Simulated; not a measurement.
Breaking the N1–H2 bond and 2 like it together in NH3 (SMILES N) (multiplicity 1 held, fragments rigid). Energies count from the point at 1.014 Å.
Geometry at that point (charge 0, multiplicity 1):
```csv
atom,x (Å),y (Å),z (Å)
N,0.0004,-0.0009,0.1116
H,-0.5856,-0.7374,-0.2646
H,-0.3489,0.8782,-0.2523
H,0.9319,-0.1345,-0.2646
```

R- and RO- levels are restricted; in cc, def2 and unpolarised 6-31G sets they are followed outwards from rest. Full CI gives the lowest state of the spin. Curves can end on different states.

Frozen-core correlation.

Codes used: the program. Values without a source in brackets are computed.

Question: What is the computed energy at R = 3.243 Å (R-MP2/6-31G)?

Answer: 209.2 kcal/mol

Question: What energy at R = 3.243 Å does R-HF/6-31G give?

Answer: 601.7 kcal/mol

Question: What energy at R = 3.243 Å does FCI/6-31G give?

Answer: 236.8 kcal/mol

Doubts at one or more of the structures used: a restricted determinant that unrestricted orbitals would lower (R-HF/6-31G, R-MP2/6-31G).
